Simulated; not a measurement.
Two structures, one formula

Two relaxed structures of C₃H₄N (charge -1), closed shell (PBE0-D4/def2-TZVPD; forces vanish, vibrations not checked).

A:

C1  (0.150, -1.985, 0.640)
C2  (0.582, 0.429, -0.275)
C3  (0.351, -0.832, 0.121)
N4  (-0.374, 1.513, -0.097)
H5  (-1.231, 1.312, -0.604)
H6  (-0.652, 1.565, 0.879)
H7  (1.532, 0.726, -0.713)
H8  (-0.312, -2.771, 0.035)
(Å)

B:

```tsv
atom	x (Å)	y (Å)	z (Å)
C1	-0.4922	1.0265	-0.0632
C2	0.6325	0.2903	0.0433
C3	0.0396	-1.9944	0.3874
N4	0.7547	-0.9384	0.6254
H5	-1.4411	0.6388	0.2926
H6	-0.4671	2.0335	-0.4676
H7	1.5758	0.7334	-0.2928
H8	-0.6084	-1.7883	-0.5368
```

Computed with an electronic-structure code (basis: def2-TZVPPD); correlated methods freeze the cores. B3LYP uses VWN-RPA correlation.

Q: Which structure is lower at CCSD(T), and by how much? (Judge from chemistry; the value comes from the calculation.)

A: The calculation gives: A, by 5.8 kJ/mol (electronic energy, against the other). By their contacts, A is C₃H₄N ([CH][C][CH][NH2]), total charge -1 and B is C₃H₄N ([CH][N][CH][CH2]), total charge -1.

Q: Do the other methods give the same order? (A judgement: the text doesn't fix the answer.)

A: Computed: Not all: HF gives the other order.

| method | E(B) − E(A) (kJ/mol) |
| --- | --- |
| PBE-D4 | 10.4 |
| r2SCAN-D4 | 11.7 |
| PBE0-D4 | 12.6 |
| B3LYP-D4 | 6.4 |
| wB97M-V | 8.1 |
| HF | -4.7 |
| MP2 | 17.0 |
| CCSD | 6.6 |
| CCSD(T) | 5.8 |

The T1 diagnostic stays at or below 0.020.

Labels in which every atom is bracketed show which atoms are joined, not bond orders.

For scale, one of the runs: CCSD(T)/def2-TZVPPD, 216 basis functions, launched by `dft run in.yaml --threads 2 --pin off --events-out ev --progress --plain --max-ram 4352MiB`. The run took 100 s on 2 CPU threads of an Arm Neoverse V2 (shared host), with 3.4 GiB of host memory at its peak.
